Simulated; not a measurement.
Compare A (`C=C/C=C\C`) with its isomer B (`C1=CCCC1`).

Calculated with an electronic-structure code (gas phase, PBE0-D4/def2-TZVP geometries, no zero-point term in ΔE). CBS: MP2 limit from def2 TZ/QZ plus the TZ coupled-cluster correction, frozen cores. DFT in def2-TZVPP. One conformer a species, not always the lowest.

A:

Z-matrix (Å, degrees):
```
C
C 1 1.489
H 1 1.089 2 113.1
H 1 1.095 2 110.6 3 -121.2
H 1 1.095 2 110.6 3 121.2
C 2 1.337 1 127.5 3 -0.5
H 2 1.087 1 115.3 3 179.5
C 6 1.448 2 126.7 1 0.0
H 6 1.088 2 117.9 1 -180.0
C 8 1.333 6 123.6 2 -179.9
H 8 1.086 6 117.8 2 0.0
H 10 1.085 8 121.3 6 -0.0
H 10 1.083 8 121.7 6 -180.0
```

B:

```xyz
13

C    -0.249    1.327   -0.068
C     0.995    0.905    0.133
C     1.092   -0.592    0.093
C    -0.379   -1.035    0.172
C    -1.200    0.185   -0.278
H    -0.552    2.366   -0.123
H     1.856    1.550    0.267
H     1.698   -1.004    0.905
H     1.568   -0.916   -0.842
H    -0.586   -1.929   -0.419
H    -0.626   -1.268    1.211
H    -2.131    0.293    0.285
H    -1.486    0.119   -1.336
```

(1) Which is lower in electronic energy at CCSD(T)/CBS, and by how much? (Best estimate.)

(2) Give E(B) − E(A) in kJ/mol with CCSD(T)/def2-TZVPP, B2PLYP, CCSD/def2-TZVPP, HF/def2-TZVPP, r2SCAN-D4, MP2/def2-TZVPP, PBE-D4. (An estimate is asked.)

(3) Does the order hold for the free energy at 298.15 K (harmonic terms from PBE0-D4)? (Best estimate.)

Largest T1 diagnostic: 0.011.

Answers

(1) Computed: B, by 54.6 kJ/mol.

(2) The calculation gave: CCSD(T)/def2-TZVPP -55.6, B2PLYP -43.4, CCSD/def2-TZVPP -58.0, HF/def2-TZVPP -42.7, r2SCAN-D4 -49.2, MP2/def2-TZVPP -64.0, PBE-D4 -49.9. None reverses the order clearly.

(3) The calculation gave: Yes: G(B) − G(A) = -41.0 kJ/mol, for one conformer each.

From BLYP to BHLYP (50 % exact exchange), in def2-TZVPP and without D4, E(B) − E(A) moves by −28.9 kJ/mol. In def2-TZVPP, CCSD(T) changes the Hartree–Fock value by −12.9 kJ/mol (the triples alone add +2.4 kJ/mol) and MP2 changes it by −21.3 kJ/mol.

Wall times of runs on species here (13 atoms): PBE-D4/def2-TZVPP single point (2 runs), 2.2 to 2.6 s each; PBE0-D4/def2-TZVPP single point (2 runs), 2.1 to 3 s each; r2SCAN-D4/def2-TZVPP single point (2 runs), 3.9 to 4.9 s each; PBE0-D4/def2-TZVP relaxation (2 runs), 19 to 21 s each; PBE0-D4/def2-TZVP vibrational analysis (2 runs), 2.2 to 2.7 min each; CCSD(T)/def2-TZVPP single point (2 runs), 2.5 to 2.8 min each. They ran on 4 threads of Arm Neoverse V1 or Arm Neoverse V2. The hosts were shared with other jobs. The program was a development build.
